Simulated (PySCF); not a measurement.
Compound: C5H8O.
Bonds: C1–C2 (double), C2–C3 (double), C3–C4, C4–O5, O5–C6. Hydrogens: H7, H8 on C1; H9 on C3; H10, H11 on C4; H12, H13, H14 on C6.

Computed, not measured: core-valence-separated Tamm–Dancoff BHandHLYP/aug-pcX-1 (pcseg-1 on H) in PySCF, non-relativistic, gas phase, PBE0-D3(BJ)/def2-SVP geometry.

Computed carbon K-edge spectrum, Gaussian lines of 0.5 eV full width, highest printed point 100; it ends one width below the last computed root. BHandHLYP without relativity tends to put these K edges a few eV too low, so spacings mean more than positions.

(photon energy (eV), absorption): (282.5, 1), (282.6, 3), (282.7, 8), (282.8, 20), (282.9, 41), (283.0, 67), (283.1, 91), (283.2, 100), (283.3, 90), (283.4, 66), (283.5, 39), (283.6, 19), (283.7, 7), (283.8, 2), (283.9, 1), (284.0, 0), (284.1, 0), (284.2, 0), (284.3, 0), (284.4, 0), (284.5, 0), (284.6, 0), (284.7, 0), (284.8, 0), (284.9, 0), (285.0, 1), (285.1, 3), (285.2, 4), (285.3, 6), (285.4, 6), (285.5, 6), (285.6, 5), (285.7, 3), (285.8, 3), (285.9, 3), (286.0, 2), (286.1, 2), (286.2, 3), (286.3, 6), (286.4, 10), (286.5, 15), (286.6, 20), (286.7, 24), (286.8, 25), (286.9, 25), (287.0, 27), (287.1, 30), (287.2, 35)

Where are the maxima, and which lines make them up?

2 maxima:
- 283.2 eV: C2 (central carbon of cumulated double bonds), 283.23 eV, f = 0.061, 26 % of the height at the exact maximum; C2 (central carbon of cumulated double bonds), 283.10 eV, f = 0.065, 25 % of the height at the exact maximum; C3 (outer carbon of cumulated double bonds), 283.26 eV, f = 0.061, 1s→π*, 25 % of the height at the exact maximum; C1 (outer carbon of cumulated double bonds), 283.20 eV, f = 0.057, 1s→π*, 24 % of the height at the exact maximum
- 285.4 eV: C1 (outer carbon of cumulated double bonds), 285.41 eV, f = 0.008, 54 % of the height at the exact maximum; C3 (outer carbon of cumulated double bonds), 285.35 eV, f = 0.007, 44 % of the height at the exact maximum

Further lines of some strength in the range: C3, 286.49 eV, f = 0.006; C6, 286.64 eV, f = 0.024; C4, 286.79 eV, f = 0.024; C3, 287.06 eV, f = 0.007; C6, 287.08 eV, f = 0.008.

Roots within 0.03 eV on the same or equivalent atoms count as one line; shares under 12 % aren't listed.

Vibrational structure and lifetime widths aren't in the curve. The ionisation threshold wasn't computed; near and above it a finite basis only mimics Rydberg series and continuum.

Conformer computed: `[CH2:1]=[C:2]=[CH:3][CH2:4][O:5][CH3:6]`: C2–C3–C4–O5 125°, C3–C4–O5–C6 -70°.

One conformer stands for the species.

Time and hardware: the PySCF run behind this (14 atoms in its input) needed 34 s on one thread (processor not recorded).
